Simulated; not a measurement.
Input (RPA@PBE/cc-pVTZ):

Input:
```yaml
crystal:
  periodic: [false, false, false]
  atoms:
    - {symbol: C, position_ang: [-0.01016492, -0.27994848, 1.26025238]}
    - {symbol: N, position_ang: [0.02752705, 0.54107075, 0.00175175]}
    - {symbol: C, position_ang: [-0.01788448, -0.27138968, -1.26203737]}
    - {symbol: H, position_ang: [0.84891463, -0.94534137, 1.26048731]}
    - {symbol: H, position_ang: [0.02659022, 0.38821117, 2.11682979]}
    - {symbol: H, position_ang: [-0.93230591, -0.85474018, 1.26624623]}
    - {symbol: H, position_ang: [0.87379519, 1.11491211, 0.00110891]}
    - {symbol: H, position_ang: [0.84116373, -0.93674781, -1.27204628]}
    - {symbol: H, position_ang: [0.01364080, 0.40256842, -2.11426959]}
    - {symbol: H, position_ang: [-0.94005682, -0.84614662, -1.26628736]}
    - {symbol: H, position_ang: [-0.75613474, 1.19781794, 0.00637869]}
basis:
  gaussian:
    orbitals: cc-pVTZ
hamiltonian:
  xc: pbe
total_charge: 1
magnetization: {spin_polarized: false}
correlation: {method: rpa, electrons: outside_noble_gas}
```

End of the output:

```
WARN dft: RAYON_NUM_THREADS=4 ignored (pool sized by the plan → 4); use --threads N
Functional definition: PBE
integrals: 0.33 GiB planned
1126 factors; integrals over basis functions are off by at most 8.2e-4 eV
mean field: 1.04 GiB planned
mean field evaluation 1: about -3666.2548 eV, gradient 9.1e1 eV
mean field evaluation 2: about -3666.2493 eV, gradient 9.1e1 eV
mean field evaluation 4: about -3683.6177 eV, gradient 1.6e1 eV
mean field evaluation 8: about -3684.1516 eV, gradient 2.0e-1 eV
mean field evaluation 16: about -3684.1499 eV, gradient 1.4e-5 eV
mean field -3684.14992378 eV, -135.3900124922 hartree, gradient 1.2e-6 eV, S^2 0.000000; 0 other end points of the search recorded, 0 dependent functions left out
3 core orbitals not correlated
reference -3663.77455268 eV, -134.6412314154 hartree; 10, 10 occupied and 189, 189 virtual orbitals, 1126 factors
Total energy: -3690.10892182 eV, -135.6090016313 hartree
```
